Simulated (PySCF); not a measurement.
Ligand series Mo(CO)5L. All species are isolated molecules in the gas phase. One relaxed conformer stands for each flexible species; it need not be the lowest. Multiplicities are imposed; where one is given, others were not computed. Strings in code marks are SMILES.

The numbers are results of PBE-D3(BJ)/def2-TZVP // BP86-D3(BJ)/def2-SVP in PySCF 2.14.0, not measurements. All candidates: neutral, multiplicity 1. 

```yaml
LUMO: -1.05 eV
HOMO–LUMO gap: 7.87 eV
HOMO: -8.92 eV
```

**Question.** Identify which member has these values.
(A) `C#N`
(B) `O`
(C) `CC#N`
(D) [Mo(CO)5(CNH)]

**Answer.** A, `C#N`. The others give `CC#N`: -0.41 eV, 7.60 eV, -8.01 eV; `O`: -0.13 eV, 6.82 eV, -6.96 eV; [Mo(CO)5(CNH)]: -2.52 eV, 3.41 eV, -5.93 eV
